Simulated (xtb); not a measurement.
The aim was a calculation of C₂H₇N, charge -1, doublet, at the geometry of the source list (a state made from the parent by changing its charge; the spin is typed, not shown lowest) with GFN2-xTB with ALPB(water) in xtb 6.7.1.

xtb was given this input:
```
$ xtb mol.xyz --gfn 2 --chrg 0 --uhf 1 --alpb water --json

# file mol.xyz
10

C      1.18970000     0.18650000     0.13320000
N     -0.00830000     0.19880000    -0.68070000
C     -1.20580000    -0.08280000     0.08390000
H      1.35830000    -0.76830000     0.65570000
H      1.10620000     0.97390000     0.88260000
H      2.04980000     0.39670000    -0.49920000
H      0.08390000    -0.48530000    -1.42740000
H     -1.17930000    -1.05360000     0.60350000
H     -2.06480000    -0.06590000    -0.58390000
H     -1.32970000     0.70000000     0.83240000
```

What the program printed (banner, timings and long lists left out):

```
   ID    Z sym.   atoms
    1    6 C      1, 3
    2    7 N      2
    3    1 H      4-10

           -------------------------------------------------
          |                Calculation Setup                |
           -------------------------------------------------

           -------------------------------------------------
          |                 G F N 2 - x T B                 |
           -------------------------------------------------

      * Solvation model:               ALPB
        Solvent                        water
        Parameter file                 internal GFN2-xTB/ALPB
        Dielectric constant                8.0200E+01
        Reference state                gsolv [1 M gas/solution]
        Free energy shift                  1.0808E-03 Eh       6.7819E-01 kcal/mol
        Temperature                        2.9815E+02 K
        Density                            1.0000E+00 kg/L
        Solvent mass                       1.8000E+01 g/mol
        Interaction kernel             P16
        Born radius scaling (c1)           1.4744E+00
        Born radii integrator          GBOBC
        Born offset                        0.0000E+00 a0       0.0000E+00 AA
        H-bond correction              true
        Ion screening                  false
        Surface tension                    1.0000E-05 Eh       1.5569E+01 dyn/cm
        Grid points                               230 per atom

          ...................................................
          :                      SETUP                      :
          :.................................................:
          :  # basis functions                  19          :
          :  # atomic orbitals                  19          :
          :  # shells                           13          :
          :  # electrons                        20          :
          :  max. iterations                   250          :
          :  Hamiltonian                  GFN2-xTB          :
          :  restarted?                      false          :
          :  GBSA solvation                   true          :
          :  PC potential                    false          :
          :  electronic temp.          300.0000000     K    :
          :  accuracy                    1.0000000          :
          :  -> integral cutoff          0.2500000E+02      :
          :  -> integral neglect         0.1000000E-07      :
          :  -> SCF convergence          0.1000000E-05 Eh   :
[...]
         :: total energy             -10.756590192203 Eh    ::
[...]
     4   1 H        0.923     0.009     2.906     2.666
     5   1 H        0.924     0.042     2.421     2.433
     6   1 H        0.925     0.045     2.389     2.417
     7   1 H        0.860     0.158     1.351     1.821
     8   1 H        0.923     0.009     2.906     2.666
     9   1 H        0.925     0.045     2.389     2.417
    10   1 H        0.925     0.042     2.421     2.433

 Mol. C6AA /au·bohr⁶  :        635.039523
 Mol. C8AA /au·bohr⁸  :      12439.259675
 Mol. α(0) /au        :         37.833552

Wiberg/Mayer (AO) data.
largest (>0.10) Wiberg bond orders for each atom

 ---------------------------------------------------------------------------
     #   Z sym  total        # sym  WBO       # sym  WBO       # sym  WBO
 ---------------------------------------------------------------------------
     1   6 C    3.986 --     2 N    1.027     6 H    0.984     5 H    0.983
                             4 H    0.976
     2   7 N    3.054 --     1 C    1.027     3 C    1.027     7 H    0.954
     3   6 C    3.986 --     2 N    1.027     9 H    0.984    10 H    0.983
                             8 H    0.976
     4   1 H    1.000 --     1 C    0.976
     5   1 H    0.998 --     1 C    0.983
     6   1 H    0.998 --     1 C    0.984
     7   1 H    0.975 --     2 N    0.954
     8   1 H    1.000 --     3 C    0.976
     9   1 H    0.998 --     3 C    0.984
    10   1 H    0.998 --     3 C    0.983
 ---------------------------------------------------------------------------

Topologies differ in total number of bonds
Writing topology from bond orders to xtbtopo.mol

molecular dipole:
                 x           y           z       tot (Debye)
 q only:        0.015      -0.128      -0.004
   full:        0.049      -0.456       0.104       1.196
molecular quadrupole (traceless):
                xx          xy          yy          xz          yz          zz
 q only:        0.879       0.182      -0.910      -0.097       1.020       0.031
  q+dip:        0.193       0.016      -0.326      -0.227       2.033       0.133
   full:        0.740       0.137      -0.852      -0.222       2.089       0.112

           -------------------------------------------------
          | TOTAL ENERGY              -10.756590192203 Eh   |
          | GRADIENT NORM               0.003026710238 Eh/α |
          | HOMO-LUMO GAP              11.219906860179 eV   |
           -------------------------------------------------

normal termination of xtb
```

What went wrong, and how is it mended?

The charge was typed as 0. The run ends without an error, but with the wrong result: -10.75659 Eh against -10.66957 Eh for the correct input (-54.61 kcal/mol). Signs: gap 11.22 eV in place of 0.97 eV; gradient norm 0.003 Eh/bohr in place of 0.414 Eh/bohr. Mend: --chrg -1.
```diff
-$ xtb mol.xyz --gfn 2 --chrg 0 --uhf 1 --alpb water --json
+$ xtb mol.xyz --gfn 2 --chrg -1 --uhf 1 --alpb water --json
```
